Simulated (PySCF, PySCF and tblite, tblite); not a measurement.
**1,3‐propanediol (C₃H₈O₂): conformers and averaged spectra**

Aim: find the conformers of 1,3‐propanediol (C₃H₈O₂) (`OCCCO`), weigh them, and average their properties.

Programs: PySCF 2.14.0 with density-fitted response routines of our own, and tblite 0.8.0. All values are computed, except where a source is named. Atoms count from 0 throughout.

## Step 1: The starting structure

13 atoms, charge 0, multiplicity 1; geometry from: MMFF94s geometry.

Bonds of the start (Å): C1–C2 1.55, C1–H6 1.09, C1–H7 1.08, C2–C3 1.52, C2–H8 1.10, C2–H9 1.09, C3–H10 1.09, C3–H11 1.10, C3–O4 1.42, O0–C1 1.42, O0–H5 0.98, O4–H12 0.98.

## Step 2: GFN2-xTB relaxation, conformer 1

What the job is given:

```
{"job": {"xc": "GFN2-xTB", "basis": "xTB", "kind": "relax"}, "charge": 0, "multiplicity": 1}
O     -1.217300     1.236600    -0.275200
C     -1.103600    -0.141600    -0.586600
C     -0.006500    -0.787900     0.289500
C      1.356400    -0.154100     0.040000
O      1.383500     1.189300     0.492000
H     -1.620600     1.301200     0.615000
H     -2.065500    -0.626300    -0.411700
H     -0.847100    -0.235100    -1.635100
H     -0.277800    -0.655200     1.342500
H      0.024800    -1.858900     0.078400
H      1.629200    -0.196200    -1.012300
H      2.114800    -0.710900     0.615400
H      0.625500     1.639600     0.056100
```

The run is started by

```sh
OMP_NUM_THREADS=1 python ens_run.py task.json out
```

One launch serves the whole session.

The program printed:

```text
step      E/eV     max force
  0    -506.59723    0.822
  1    -506.62333    0.352
  2    -506.62920    0.270
  3    -506.64125    0.273
  4    -506.64608    0.200
  5    -506.64936    0.114
  6    -506.65151    0.115
  7    -506.65331    0.105
  8    -506.65418    0.074
  9    -506.65467    0.059
 10    -506.65502    0.052
 11    -506.65530    0.037
 12    -506.65530    0.037
 13    -506.65539    0.026
 14    -506.65547    0.025
 15    -506.65555    0.031
 16    -506.65566    0.027
 17    -506.65576    0.028
 18    -506.65585    0.027
 19    -506.65594    0.025
 20    -506.65602    0.023
 21    -506.65608    0.024
 22    -506.65614    0.020
 23    -506.65619    0.021
 24    -506.65623    0.020
 25    -506.65626    0.013
 26    -506.65628    0.010
 27    -506.65630    0.011
 28    -506.65631    0.011
 29    -506.65632    0.007
 30    -506.65633    0.006
 31    -506.65634    0.007
 32    -506.65635    0.009
 33    -506.65636    0.011
 34    -506.65637    0.009
 35    -506.65638    0.007
 36    -506.65638    0.006
 37    -506.65639    0.006
 38    -506.65639    0.006
 39    -506.65640    0.007
 40    -506.65640    0.007
 41    -506.65641    0.007
 42    -506.65641    0.007
 43    -506.65642    0.007
 44    -506.65643    0.006
 45    -506.65643    0.007
 46    -506.65644    0.007
 47    -506.65644    0.006
 48    -506.65644    0.008
 49    -506.65645    0.007
 50    -506.65645    0.005
 51    -506.65646    0.004
 52    -506.65646    0.005
 53    -506.65646    0.006
 54    -506.65646    0.004
 55    -506.65647    0.003
```

Wall time 0.16 s (1 thread of Intel Xeon Platinum 8375C at 2.90GHz, shared host).

Relaxing gained 0.059 eV and moved the atoms by 0.05 Å on average (rms).

GFN2-xTB relaxation, conformer 2:

What the job is given:

```
{"job": {"xc": "GFN2-xTB", "basis": "xTB", "kind": "relax"}, "charge": 0, "multiplicity": 1}
O      1.845600    -0.573400    -0.352000
C      1.246600     0.406200     0.495500
C     -0.168000     0.013700     0.882600
C     -1.131800     0.101900    -0.317300
O     -0.676600    -0.758000    -1.348500
H      1.129100    -0.842600    -0.983200
H      1.871900     0.468800     1.401000
H      1.287700     1.378000     0.006100
H     -0.169100    -1.014600     1.260500
H     -0.544300     0.675700     1.679100
H     -1.194000     1.115400    -0.695800
H     -2.136500    -0.231600    -0.006200
H     -1.364900    -0.739000    -2.039600
```

The program printed:

```text
step      E/eV     max force
  0    -506.51965    1.009
  1    -506.55905    0.340
  2    -506.56368    0.180
  3    -506.57101    0.238
  4    -506.57683    0.215
  5    -506.57963    0.125
  6    -506.58095    0.109
  7    -506.58213    0.103
  8    -506.58342    0.112
  9    -506.58453    0.080
 10    -506.58542    0.080
 11    -506.58619    0.081
 12    -506.58691    0.074
 13    -506.58757    0.070
 14    -506.58813    0.069
 15    -506.58855    0.048
 16    -506.58884    0.049
 17    -506.58904    0.038
 18    -506.58904    0.038
 19    -506.58913    0.031
 20    -506.58932    0.028
 21    -506.58940    0.027
 22    -506.58962    0.029
 23    -506.58975    0.028
 24    -506.58987    0.032
 25    -506.58997    0.030
 26    -506.59008    0.026
 27    -506.59016    0.026
 28    -506.59023    0.026
 29    -506.59029    0.024
 30    -506.59037    0.023
 31    -506.59047    0.025
 32    -506.59054    0.029
 33    -506.59059    0.027
 34    -506.59064    0.020
 35    -506.59069    0.022
 36    -506.59074    0.018
 37    -506.59077    0.012
 38    -506.59078    0.006
 39    -506.59079    0.006
 40    -506.59079    0.004
 41    -506.59079    0.003
```

It took 0.15 s on 1 thread of Intel Xeon Platinum 8375C at 2.90GHz, shared host.

The energy fell by 0.071 eV, and the atoms moved 0.06 Å (root mean square).

**GFN2-xTB relaxation, conformer 3**

What the job is given:

```
{"job": {"xc": "GFN2-xTB", "basis": "xTB", "kind": "relax"}, "charge": 0, "multiplicity": 1}
O      1.893300     0.749500     0.171400
C      1.215300    -0.439700    -0.217300
C     -0.062800    -0.628000     0.584500
C     -1.068200     0.517000     0.365800
O     -1.401600     0.638200    -0.993500
H      1.432000     1.480900    -0.296800
H      1.041700    -0.421900    -1.291400
H      1.902500    -1.274800     0.005200
H     -0.526100    -1.575500     0.278400
H      0.155300    -0.690000     1.655000
H     -0.659800     1.462200     0.715500
H     -1.990700     0.319800     0.940400
H     -1.935100    -0.137200    -1.237300
```

The program printed:

```text
step      E/eV     max force
  0    -506.50210    0.966
  1    -506.53205    0.304
  2    -506.53742    0.241
  3    -506.54911    0.316
  4    -506.55589    0.271
  5    -506.55965    0.157
  6    -506.56202    0.130
  7    -506.56421    0.129
  8    -506.56546    0.090
  9    -506.56604    0.064
 10    -506.56648    0.066
 11    -506.56702    0.081
 12    -506.56760    0.084
 13    -506.56810    0.051
 14    -506.56854    0.050
 15    -506.56906    0.077
 16    -506.56966    0.096
 17    -506.57016    0.072
 18    -506.57049    0.062
 19    -506.57079    0.057
 20    -506.57111    0.062
 21    -506.57141    0.069
 22    -506.57163    0.042
 23    -506.57176    0.030
 24    -506.57176    0.030
 25    -506.57181    0.027
 26    -506.57196    0.023
 27    -506.57199    0.021
 28    -506.57207    0.021
 29    -506.57215    0.026
 30    -506.57226    0.028
 31    -506.57235    0.028
 32    -506.57245    0.028
 33    -506.57256    0.030
 34    -506.57267    0.027
 35    -506.57276    0.021
 36    -506.57281    0.019
 37    -506.57285    0.014
 38    -506.57289    0.019
 39    -506.57294    0.020
 40    -506.57298    0.020
 41    -506.57303    0.018
 42    -506.57309    0.020
 43    -506.57317    0.026
 44    -506.57323    0.021
 45    -506.57327    0.016
 46    -506.57331    0.017
 47    -506.57334    0.018
 48    -506.57338    0.016
 49    -506.57341    0.014
 50    -506.57343    0.010
 51    -506.57344    0.009
 52    -506.57345    0.007
 53    -506.57345    0.006
 54    -506.57346    0.006
 55    -506.57346    0.006
 56    -506.57347    0.005
 57    -506.57347    0.004
```

It took 0.17 s on 1 thread of Intel Xeon Platinum 8375C at 2.90GHz, shared host.

Gain 0.071 eV; displacement 0.08 Å root mean square.

## Step 3: GFN2-xTB relaxation, conformer 4

What the job is given:

```
{"job": {"xc": "GFN2-xTB", "basis": "xTB", "kind": "relax"}, "charge": 0, "multiplicity": 1}
O     -1.771700     0.936300     0.272900
C     -1.335700    -0.241300    -0.378300
C      0.084100    -0.601500     0.093100
C      1.091700     0.461400    -0.341700
O      2.391600     0.048400     0.089400
H     -1.932900     0.725900     1.209100
H     -2.028900    -1.050900    -0.133600
H     -1.354900    -0.077300    -1.446000
H      0.107000    -0.701000     1.182900
H      0.363000    -1.573400    -0.314800
H      0.873100     1.430500     0.105900
H      1.104200     0.560400    -1.420300
H      2.404800     0.082900     1.063700
```

The program printed:

```text
step      E/eV     max force
  0    -506.47613    1.125
  1    -506.50731    0.304
  2    -506.51680    0.307
  3    -506.53145    0.342
  4    -506.53858    0.265
  5    -506.54366    0.183
  6    -506.54792    0.175
  7    -506.55157    0.153
  8    -506.55338    0.100
  9    -506.55423    0.077
 10    -506.55482    0.083
 11    -506.55530    0.063
 12    -506.55556    0.036
 13    -506.55556    0.036
 14    -506.55565    0.035
 15    -506.55581    0.033
 16    -506.55593    0.035
 17    -506.55607    0.027
 18    -506.55618    0.027
 19    -506.55633    0.034
 20    -506.55650    0.048
 21    -506.55667    0.039
 22    -506.55679    0.025
 23    -506.55688    0.024
 24    -506.55697    0.032
 25    -506.55707    0.034
 26    -506.55716    0.024
 27    -506.55722    0.022
 28    -506.55727    0.019
 29    -506.55731    0.016
 30    -506.55734    0.011
 31    -506.55736    0.013
 32    -506.55738    0.015
 33    -506.55741    0.017
 34    -506.55744    0.014
 35    -506.55747    0.017
 36    -506.55750    0.015
 37    -506.55752    0.015
 38    -506.55755    0.015
 39    -506.55758    0.017
 40    -506.55761    0.014
 41    -506.55764    0.018
 42    -506.55768    0.022
 43    -506.55771    0.019
 44    -506.55774    0.016
 45    -506.55776    0.013
 46    -506.55778    0.013
 47    -506.55779    0.011
 48    -506.55781    0.009
 49    -506.55782    0.009
 50    -506.55783    0.009
 51    -506.55783    0.008
 52    -506.55784    0.007
 53    -506.55785    0.009
 54    -506.55786    0.010
 55    -506.55787    0.009
 56    -506.55787    0.008
 57    -506.55788    0.006
 58    -506.55788    0.006
 59    -506.55789    0.004
```

Run time: 0.18 s. Hardware: 1 thread of Intel Xeon Platinum 8375C at 2.90GHz, shared host.

The energy fell by 0.082 eV, and the atoms moved 0.06 Å (root mean square).

GFN2-xTB relaxation, conformer 5:

What the job is given:

```
{"job": {"xc": "GFN2-xTB", "basis": "xTB", "kind": "relax"}, "charge": 0, "multiplicity": 1}
O     -1.841600     0.763400     0.459900
C     -1.358900    -0.347700    -0.270800
C      0.101800    -0.131400    -0.669100
C      1.027700    -0.009700     0.514200
O      2.370600     0.106400     0.081300
H     -1.641400     0.634700     1.397800
H     -1.466800    -1.251100     0.345900
H     -1.969800    -0.466400    -1.149400
H      0.429700    -0.949800    -1.320500
H      0.168600     0.789600    -1.262400
H      0.964100    -0.915000     1.146500
H      0.787200     0.848400     1.146400
H      2.424300     0.929000    -0.437500
```

The program printed:

```text
step      E/eV     max force
  0    -506.47108    0.846
  1    -506.49413    0.248
  2    -506.49918    0.227
  3    -506.51724    0.302
  4    -506.52203    0.207
  5    -506.52699    0.148
  6    -506.52953    0.113
  7    -506.53150    0.094
  8    -506.53288    0.089
  9    -506.53431    0.094
 10    -506.53541    0.094
 11    -506.53614    0.088
 12    -506.53675    0.076
 13    -506.53746    0.079
 14    -506.53831    0.087
 15    -506.53923    0.106
 16    -506.54025    0.106
 17    -506.54137    0.092
 18    -506.54247    0.091
 19    -506.54305    0.129
 20    -506.54361    0.061
 21    -506.54390    0.043
 22    -506.54433    0.045
 23    -506.54455    0.041
 24    -506.54476    0.031
 25    -506.54476    0.031
 26    -506.54483    0.025
 27    -506.54497    0.022
 28    -506.54502    0.021
 29    -506.54509    0.020
 30    -506.54519    0.026
 31    -506.54530    0.033
 32    -506.54540    0.032
 33    -506.54546    0.027
 34    -506.54553    0.022
 35    -506.54560    0.025
 36    -506.54567    0.023
 37    -506.54573    0.020
 38    -506.54579    0.020
 39    -506.54586    0.024
 40    -506.54593    0.023
 41    -506.54600    0.021
 42    -506.54605    0.020
 43    -506.54611    0.021
 44    -506.54617    0.021
 45    -506.54622    0.019
 46    -506.54627    0.016
 47    -506.54630    0.016
 48    -506.54633    0.018
 49    -506.54637    0.016
 50    -506.54642    0.018
 51    -506.54649    0.023
 52    -506.54654    0.018
 53    -506.54657    0.013
 54    -506.54659    0.008
 55    -506.54660    0.007
 56    -506.54661    0.006
 57    -506.54661    0.004
 58    -506.54662    0.004
 59    -506.54662    0.005
 60    -506.54662    0.008
 61    -506.54663    0.007
 62    -506.54663    0.005
 63    -506.54663    0.004
```

It took 0.22 s on 1 thread of Intel Xeon Platinum 8375C at 2.90GHz, shared host.

Relaxing gained 0.076 eV and moved the atoms by 0.10 Å on average (rms).

**GFN2-xTB relaxation, conformer 6**

What the job is given:

```
{"job": {"xc": "GFN2-xTB", "basis": "xTB", "kind": "relax"}, "charge": 0, "multiplicity": 1}
O      2.436800     0.191500     0.089300
C      1.196200    -0.484100     0.298200
C      0.051800     0.361300    -0.176300
C     -1.296700    -0.299300     0.067500
O     -2.347900     0.501300    -0.426300
H      2.518500     0.330500    -0.871000
H      1.240100    -1.445700    -0.220300
H      1.120100    -0.682800     1.384900
H      0.075100     1.345600     0.306800
H      0.152700     0.579500    -1.245200
H     -1.469400    -0.467100     1.144100
H     -1.350600    -1.280800    -0.425000
H     -2.331100     1.350700     0.055800
```

The program printed:

```text
step      E/eV     max force
  0    -506.48352    1.157
  1    -506.51253    0.306
  2    -506.52139    0.250
  3    -506.53307    0.339
  4    -506.53817    0.225
  5    -506.54182    0.163
  6    -506.54467    0.140
  7    -506.54695    0.162
  8    -506.54812    0.094
  9    -506.54871    0.060
 10    -506.54912    0.060
 11    -506.54942    0.061
 12    -506.54961    0.041
 13    -506.54974    0.034
 14    -506.54974    0.034
 15    -506.54979    0.023
 16    -506.54990    0.018
 17    -506.54994    0.020
 18    -506.55006    0.024
 19    -506.55017    0.030
 20    -506.55031    0.028
 21    -506.55041    0.025
 22    -506.55049    0.022
 23    -506.55054    0.018
 24    -506.55058    0.013
 25    -506.55060    0.010
 26    -506.55062    0.011
 27    -506.55064    0.015
 28    -506.55065    0.012
 29    -506.55067    0.009
 30    -506.55068    0.010
 31    -506.55069    0.011
 32    -506.55070    0.009
 33    -506.55072    0.009
 34    -506.55073    0.009
 35    -506.55074    0.008
 36    -506.55075    0.007
 37    -506.55075    0.007
 38    -506.55076    0.007
 39    -506.55077    0.009
 40    -506.55078    0.008
 41    -506.55078    0.004
 42    -506.55078    0.004
```

Wall time 0.13 s (1 thread of Intel Xeon Platinum 8375C at 2.90GHz, shared host).

Gain 0.067 eV; displacement 0.05 Å root mean square.

## Step 4: GFN2-xTB relaxation, conformer 7

What the job is given:

```
{"job": {"xc": "GFN2-xTB", "basis": "xTB", "kind": "relax"}, "charge": 0, "multiplicity": 1}
O     -2.170700     0.663300     0.762700
C     -1.051000     0.357500    -0.047700
C      0.014000    -0.312000     0.846000
C      1.234000    -0.714900     0.043300
O      1.870300     0.410700    -0.511700
H     -2.830900     1.099100     0.177500
H     -1.364200    -0.317100    -0.843800
H     -0.662200     1.285400    -0.474700
H      0.292100     0.388800     1.639600
H     -0.434200    -1.184400     1.344800
H      0.962500    -1.408100    -0.760900
H      1.951800    -1.236300     0.700100
H      2.184200     0.968400     0.225000
```

The program printed:

```text
step      E/eV     max force
  0    -506.46196    0.950
  1    -506.49052    0.332
  2    -506.49717    0.287
  3    -506.50982    0.200
  4    -506.51293    0.145
  5    -506.51587    0.133
  6    -506.51780    0.110
  7    -506.51940    0.091
  8    -506.52019    0.062
  9    -506.52071    0.057
 10    -506.52109    0.058
 11    -506.52136    0.041
 12    -506.52151    0.030
 13    -506.52151    0.030
 14    -506.52158    0.025
 15    -506.52173    0.021
 16    -506.52177    0.019
 17    -506.52188    0.019
 18    -506.52193    0.019
 19    -506.52199    0.021
 20    -506.52206    0.022
 21    -506.52214    0.025
 22    -506.52222    0.023
 23    -506.52230    0.025
 24    -506.52239    0.025
 25    -506.52250    0.029
 26    -506.52263    0.029
 27    -506.52274    0.029
 28    -506.52281    0.023
 29    -506.52287    0.018
 30    -506.52292    0.018
 31    -506.52296    0.020
 32    -506.52302    0.022
 33    -506.52308    0.019
 34    -506.52313    0.018
 35    -506.52318    0.016
 36    -506.52321    0.014
 37    -506.52324    0.015
 38    -506.52329    0.018
 39    -506.52333    0.021
 40    -506.52338    0.018
 41    -506.52343    0.021
 42    -506.52349    0.020
 43    -506.52357    0.026
 44    -506.52365    0.026
 45    -506.52372    0.023
 46    -506.52378    0.021
 47    -506.52384    0.026
 48    -506.52389    0.022
 49    -506.52393    0.015
 50    -506.52395    0.008
 51    -506.52396    0.006
 52    -506.52396    0.006
 53    -506.52396    0.006
 54    -506.52397    0.006
 55    -506.52397    0.005
 56    -506.52398    0.006
 57    -506.52398    0.006
 58    -506.52399    0.005
 59    -506.52399    0.005
 60    -506.52399    0.006
 61    -506.52400    0.007
 62    -506.52400    0.008
 63    -506.52401    0.006
 64    -506.52401    0.005
 65    -506.52402    0.004
 66    -506.52402    0.004
 67    -506.52402    0.005
 68    -506.52402    0.004
```

Run time: 0.21 s. Hardware: 1 thread of Intel Xeon Platinum 8375C at 2.90GHz, shared host.

Relaxing gained 0.062 eV and moved the atoms by 0.07 Å on average (rms).

**GFN2-xTB relaxation, conformer 8**

What the job is given:

```
{"job": {"xc": "GFN2-xTB", "basis": "xTB", "kind": "relax"}, "charge": 0, "multiplicity": 1}
O     -1.775800     1.067800    -0.027700
C     -1.205000    -0.144300     0.405300
C      0.020000    -0.504100    -0.438600
C      1.192200     0.432300    -0.184000
O      1.754600     0.154700     1.110600
H     -2.159900     0.915800    -0.914900
H     -0.929700    -0.038600     1.466300
H     -1.954600    -0.928100     0.344200
H      0.308400    -1.538100    -0.227600
H     -0.264200    -0.429200    -1.496900
H      0.894000     1.475900    -0.211600
H      1.971000     0.266900    -0.924500
H      2.144600    -0.730300     1.081700
```

The program printed:

```text
step      E/eV     max force
  0    -506.46144    1.260
  1    -506.49269    0.369
  2    -506.50308    0.372
  3    -506.51613    0.414
  4    -506.52325    0.281
  5    -506.52725    0.183
  6    -506.53120    0.180
  7    -506.53455    0.213
  8    -506.53633    0.139
  9    -506.53712    0.064
 10    -506.53765    0.066
 11    -506.53811    0.079
 12    -506.53838    0.056
 13    -506.53854    0.036
 14    -506.53854    0.036
 15    -506.53863    0.035
 16    -506.53900    0.035
 17    -506.53911    0.036
 18    -506.53951    0.033
 19    -506.53976    0.040
 20    -506.54009    0.041
 21    -506.54038    0.043
 22    -506.54067    0.043
 23    -506.54084    0.033
 24    -506.54095    0.023
 25    -506.54103    0.023
 26    -506.54113    0.024
 27    -506.54122    0.024
 28    -506.54129    0.023
 29    -506.54133    0.015
 30    -506.54135    0.011
 31    -506.54137    0.011
 32    -506.54139    0.015
 33    -506.54141    0.018
 34    -506.54145    0.018
 35    -506.54150    0.017
 36    -506.54155    0.015
 37    -506.54158    0.014
 38    -506.54161    0.014
 39    -506.54165    0.017
 40    -506.54171    0.024
 41    -506.54178    0.023
 42    -506.54184    0.018
 43    -506.54187    0.015
 44    -506.54190    0.013
 45    -506.54192    0.014
 46    -506.54195    0.012
 47    -506.54196    0.007
 48    -506.54197    0.007
 49    -506.54198    0.008
 50    -506.54200    0.011
 51    -506.54202    0.012
 52    -506.54204    0.014
 53    -506.54207    0.017
 54    -506.54209    0.012
 55    -506.54210    0.006
 56    -506.54211    0.004
 57    -506.54211    0.004
```

Run time: 0.18 s. Hardware: 1 thread of Intel Xeon Platinum 8375C at 2.90GHz, shared host.

Gain 0.081 eV; displacement 0.07 Å root mean square.

**GFN2-xTB relaxation, conformer 9**

What the job is given:

```
{"job": {"xc": "GFN2-xTB", "basis": "xTB", "kind": "relax"}, "charge": 0, "multiplicity": 1}
O      2.387400    -0.486400    -0.399000
C      0.977600    -0.409100    -0.677200
C      0.247600    -0.019800     0.603700
C     -1.267800     0.020100     0.387000
O     -1.602500     0.999300    -0.560800
H      2.668300     0.419200    -0.191900
H      0.823000     0.307400    -1.481700
H      0.665800    -1.395600    -1.009800
H      0.497000    -0.715800     1.409400
H      0.587600     0.970900     0.924300
H     -1.771900     0.261900     1.333600
H     -1.639800    -0.961000     0.050200
H     -2.576600     1.009400    -0.635800
```

The program printed:

```text
step      E/eV     max force
  0    -506.45165    1.172
  1    -506.48023    0.245
  2    -506.48671    0.221
  3    -506.49604    0.361
  4    -506.50327    0.301
  5    -506.50649    0.119
  6    -506.50860    0.108
  7    -506.51002    0.105
  8    -506.51079    0.072
  9    -506.51129    0.060
 10    -506.51179    0.074
 11    -506.51231    0.079
 12    -506.51271    0.056
 13    -506.51298    0.042
 14    -506.51322    0.043
 15    -506.51349    0.059
 16    -506.51376    0.051
 17    -506.51397    0.046
 18    -506.51416    0.045
 19    -506.51436    0.056
 20    -506.51456    0.046
 21    -506.51471    0.031
 22    -506.51471    0.031
 23    -506.51476    0.022
 24    -506.51484    0.016
 25    -506.51487    0.015
 26    -506.51491    0.016
 27    -506.51494    0.015
 28    -506.51496    0.014
 29    -506.51499    0.016
 30    -506.51501    0.018
 31    -506.51504    0.017
 32    -506.51508    0.017
 33    -506.51511    0.019
 34    -506.51515    0.021
 35    -506.51520    0.018
 36    -506.51524    0.016
 37    -506.51526    0.014
 38    -506.51529    0.014
 39    -506.51531    0.012
 40    -506.51533    0.010
 41    -506.51534    0.008
 42    -506.51535    0.008
 43    -506.51536    0.010
 44    -506.51538    0.012
 45    -506.51539    0.010
 46    -506.51540    0.007
 47    -506.51541    0.009
 48    -506.51542    0.010
 49    -506.51543    0.008
 50    -506.51544    0.008
 51    -506.51546    0.012
 52    -506.51548    0.014
 53    -506.51550    0.015
 54    -506.51552    0.010
 55    -506.51554    0.009
 56    -506.51554    0.009
 57    -506.51556    0.009
 58    -506.51557    0.010
 59    -506.51557    0.007
 60    -506.51558    0.007
 61    -506.51559    0.008
 62    -506.51560    0.013
 63    -506.51563    0.017
 64    -506.51565    0.016
 65    -506.51567    0.011
 66    -506.51568    0.005
 67    -506.51568    0.005
 68    -506.51569    0.005
 69    -506.51569    0.003
```

Run time: 0.21 s. Hardware: 1 thread of Intel Xeon Platinum 8375C at 2.90GHz, shared host.

Relaxing gained 0.064 eV and moved the atoms by 0.06 Å on average (rms).

(Part 1 of 4 ends here.)
